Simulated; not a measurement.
**CH4O (SMILES CO): energies and forces away from the minimum**

One table from this session's results is given with a row withheld; the runs are named, their logs left out.

The runs use an electronic-structure code, Gaussian basis; single points with forces in def2-TZVPP.

Levels: PBE-D4, r2SCAN-D4, PBE0-D4, wB97M-V, Hartree-Fock, MP2, CCSD, CCSD(T). Each coordinate is moved by a Gaussian draw of the width named (0.7 of it for atoms other than hydrogen): 0.02, 0.06, 0.06, 0.12 Å.

Cores are frozen in the correlated methods.

11 further runs of the same task are left out: 11 set aside as unsound or not needed.

**The starting structure**

The minimum, relaxed at PBE0-D4: SMILES `CO`, 6 atoms, charge 0, spin multiplicity 1.

Atoms are counted from 1 here; the program's logs count them from 0.

Bond lengths: C1–O2 1.409 Å, C1–H3 1.090 Å, C1–H4 1.097 Å, C1–H5 1.097 Å, O2–H6 0.959 Å. Angles: O2–C1–H3 107.0°, O2–C1–H4 112.4°, O2–C1–H5 112.4°, H3–C1–H4 108.1°, H3–C1–H5 108.1°, H4–C1–H5 108.6°, C1–O2–H6 108.5°.

Coordinates:

```xyz
6

C    -0.0884   -0.2074   -0.2757
O    -0.1650    0.3165    1.0301
H    -0.8647   -0.9684   -0.3609
H     0.8788   -0.6836   -0.4792
H    -0.2727    0.5544   -1.0434
H     0.5121    0.9885    1.1291
```

Energies of the minimum (eV), from earlier single points: PBE-D4 -3146.54703, r2SCAN-D4 -3148.52366, PBE0-D4 -3146.75491, B3LYP-D4 -3150.56022, wB97M-V -3148.83983, CCSD(T) -3144.42097.

Set-up of the first run:

ccsdt-tzvpp/in.yaml

```yaml
crystal:
  periodic: [false, false, false]
  atoms:
    - {symbol: C, position_ang: [-0.088923, -0.193667, -0.263777]}
    - {symbol: O, position_ang: [-0.164254, 0.314516, 1.015580]}
    - {symbol: H, position_ang: [-0.875042, -0.960876, -0.359875]}
    - {symbol: H, position_ang: [0.876897, -0.692909, -0.468430]}
    - {symbol: H, position_ang: [-0.269778, 0.567628, -1.062671]}
    - {symbol: H, position_ang: [0.505865, 0.987110, 1.112946]}
basis:
  gaussian: {orbitals: def2-TZVPP}
correlation: {method: ccsd_t}
output: {forces: true}
```

The command line of these runs was not kept.

Among the steps run: Structure 1, width 0.02 Å; Structure 2, width 0.06 Å; Structure 3, width 0.06 Å; Structure 4, width 0.12 Å.

One of the session's tables, all rows but one given; the rest of the session is left out.

```
   method  RMS force component (eV/Å)  angle to CCSD(T) forces (°)  dipole (D)
   PBE-D4                       3.756                          4.3        1.54
r2SCAN-D4                       3.753                          1.9        1.58
  PBE0-D4                           ?                            ?           ?
  wB97M-V                       3.791                          0.8        1.61
  CCSD(T)                       3.863                    reference        1.61
```

Q: Estimate the row for PBE0-D4 from the others.

The run gave: RMS force component (eV/Å): 3.753; angle to CCSD(T) forces (°): 2.8; dipole (D): 1.61.

Wall time of the runs with 6 atoms in the input: B3LYP-D4/def2-TZVPP, 0.75 s; PBE-D4/def2-TZVPP (11 runs), 0.71 to 0.86 s each; PBE0-D4/def2-TZVPP (11 runs), 0.7 to 0.9 s each; r2SCAN-D4/def2-TZVPP (11 runs), 1.3 to 1.7 s each; wB97M-V/def2-TZVPP (11 runs), 2.5 to 2.9 s each; PBE0-D4/def2-TZVP relaxation, 3.4 s; CCSD(T)/def2-TZVPP (11 runs), 4 to 21 s each. They ran on 2 threads (processor not recorded). Each time covers all that its run computed. The program was a development build.
